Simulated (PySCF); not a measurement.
Compound: C3H7N.
Numbering: `[H]/[N:4]=[CH:3]\[CH2:2][CH3:1]` (hydrogens: H5, H6, H7 on C1; H8, H9 on C2; H10 on C3; H11 on N4)

The same species was optimised twice, with GFN2-xTB and with PBE0-D3(BJ)/def2-SVP (PySCF), and the same property calculations (PySCF, gas phase) were run on both structures.

```json
{"coordinate": "C3–H10 (Å)", "GFN2-xTB": "1.088", "PBE0-D3(BJ)/def2-SVP": "1.107", "change": "+0.019"}
{"coordinate": "C3=N4 (Å)", "GFN2-xTB": "1.252", "PBE0-D3(BJ)/def2-SVP": "1.267", "change": "+0.015"}
{"coordinate": "C1–H5 (Å)", "GFN2-xTB": "1.088", "PBE0-D3(BJ)/def2-SVP": "1.101", "change": "+0.013"}
{"coordinate": "C1–H7 (Å)", "GFN2-xTB": "1.088", "PBE0-D3(BJ)/def2-SVP": "1.101", "change": "+0.013"}
{"coordinate": "C1–H6 (Å)", "GFN2-xTB": "1.087", "PBE0-D3(BJ)/def2-SVP": "1.100", "change": "+0.013"}
{"coordinate": "C2–H9 (Å)", "GFN2-xTB": "1.095", "PBE0-D3(BJ)/def2-SVP": "1.105", "change": "+0.010"}
{"coordinate": "C2–H8 (Å)", "GFN2-xTB": "1.094", "PBE0-D3(BJ)/def2-SVP": "1.103", "change": "+0.009"}
{"coordinate": "N4–H11 (Å)", "GFN2-xTB": "1.021", "PBE0-D3(BJ)/def2-SVP": "1.028", "change": "+0.007"}
{"coordinate": "C1–C2 (Å)", "GFN2-xTB": "1.527", "PBE0-D3(BJ)/def2-SVP": "1.525", "change": "-0.002"}
{"coordinate": "C2–C3 (Å)", "GFN2-xTB": "1.500", "PBE0-D3(BJ)/def2-SVP": "1.501", "change": "+0.001"}
{"coordinate": "C3–N4–H11 (°)", "GFN2-xTB": "114.8", "PBE0-D3(BJ)/def2-SVP": "109.8", "change": "-5.0"}
{"coordinate": "H8–C2–H9 (°)", "GFN2-xTB": "108.1", "PBE0-D3(BJ)/def2-SVP": "106.7", "change": "-1.4"}
{"coordinate": "C1–C2–C3 (°)", "GFN2-xTB": "111.4", "PBE0-D3(BJ)/def2-SVP": "112.6", "change": "+1.2"}
{"coordinate": "H5–C1–H6 (°)", "GFN2-xTB": "108.5", "PBE0-D3(BJ)/def2-SVP": "107.6", "change": "-0.9"}
{"coordinate": "H5–C1–H7 (°)", "GFN2-xTB": "108.4", "PBE0-D3(BJ)/def2-SVP": "107.5", "change": "-0.9"}
{"coordinate": "C2–C1–H6 (°)", "GFN2-xTB": "110.4", "PBE0-D3(BJ)/def2-SVP": "111.2", "change": "+0.8"}
{"coordinate": "C2–C1–H7 (°)", "GFN2-xTB": "110.4", "PBE0-D3(BJ)/def2-SVP": "111.2", "change": "+0.8"}
{"coordinate": "N4–C3–H10 (°)", "GFN2-xTB": "116.1", "PBE0-D3(BJ)/def2-SVP": "116.8", "change": "+0.7"}
{"coordinate": "C1–C2–C3–N4 (°)", "GFN2-xTB": "131", "PBE0-D3(BJ)/def2-SVP": "122", "change": "-9"}
```

Rotational constants: A = 25495, B = 4273, C = 4094 MHz (GFN2-xTB) against A = 24129, B = 4259, C = 4136 MHz (PBE0-D3(BJ)/def2-SVP). Point groups within 0.08 Å: C1 and C1.

On the GFN2-xTB structure: lowest singlet, TDDFT (eV) 5.16 [B3LYP/def2-SVPD]; lowest triplet, Tamm–Dancoff (eV) 4.37 [B3LYP/def2-SVPD]; isotropic polarisability (au) 46.2 [B3LYP/def2-SVPD]; HOMO (eV) -7.08 [B3LYP/def2-SVPD]; LUMO (eV) -0.35 [B3LYP/def2-SVPD]; dipole (D) 2.54 [B3LYP/def2-SVPD]; HOMO (eV) -7.23 [PBE0/pcSseg-1]; LUMO (eV) 0.14 [PBE0/pcSseg-1]; dipole (D) 2.51 [PBE0/pcSseg-1]; GIAO shielding of C1 (ppm) 174.3 [PBE0/pcSseg-1]; GIAO shielding of C2 (ppm) 146.6 [PBE0/pcSseg-1]; GIAO shielding of C3 (ppm) 8.2 [PBE0/pcSseg-1]; GIAO shielding of N4 (ppm) -91.1 [PBE0/pcSseg-1].

Problem. What do these properties become on the PBE0-D3(BJ)/def2-SVP structure?

Solution. 
```
                                    property            level  on GFN2-xTB  on PBE0-D3(BJ)/def2-SVP  change
                  lowest singlet, TDDFT (eV)  B3LYP/def2-SVPD         5.16                     5.29   +0.13
           lowest triplet, Tamm–Dancoff (eV)  B3LYP/def2-SVPD         4.37                     4.47   +0.10
               isotropic polarisability (au)  B3LYP/def2-SVPD         46.2                     46.9    +0.7
                                   HOMO (eV)  B3LYP/def2-SVPD        -7.08                    -7.29   -0.21
                                   LUMO (eV)  B3LYP/def2-SVPD        -0.35                    -0.45   -0.10
                                  dipole (D)  B3LYP/def2-SVPD         2.54                     2.67   +0.13
energy, GFN2-xTB geometry as zero (kcal/mol)  B3LYP/def2-SVPD          0.0                     -0.8    -0.8
                                   HOMO (eV)    PBE0/pcSseg-1        -7.23                    -7.46   -0.23
                                   LUMO (eV)    PBE0/pcSseg-1         0.14                     0.02   -0.12
                                  dipole (D)    PBE0/pcSseg-1         2.51                     2.63   +0.12
energy, GFN2-xTB geometry as zero (kcal/mol)    PBE0/pcSseg-1          0.0                     -0.7    -0.7
                  GIAO shielding of C1 (ppm)    PBE0/pcSseg-1        174.3                    172.3    -2.0
                  GIAO shielding of C2 (ppm)    PBE0/pcSseg-1        146.6                    143.7    -2.9
                  GIAO shielding of C3 (ppm)    PBE0/pcSseg-1          8.2                      3.5    -4.7
                  GIAO shielding of N4 (ppm)    PBE0/pcSseg-1        -91.1                    -93.6    -2.5
```

The heavy atoms differ by 0.040 Å rms after alignment. Among all bonds C3–H10 changes most (+0.019 Å). Changes are differences of the printed values. Neither structure is proved a minimum here.

Conformer computed: `[H]/[N:4]=[CH:3]\[CH2:2][CH3:1]`: C1–C2–C3–N4 122°.

Wall-clock times with 11 atoms in the input: PBE0/pcSseg-1 NMR shielding (2 runs), 7.3 to 7.9 s each; TDDFT B3LYP/def2-SVPD (2 runs), 8.4 to 21 s each; PBE0-D3(BJ)/def2-SVP geometry optimisation, 23 s. They ran on one thread of Intel Xeon Platinum 8488C (where recorded). The times give a sense of scale, and aren't a controlled comparison. Some hosts were shared with other jobs.
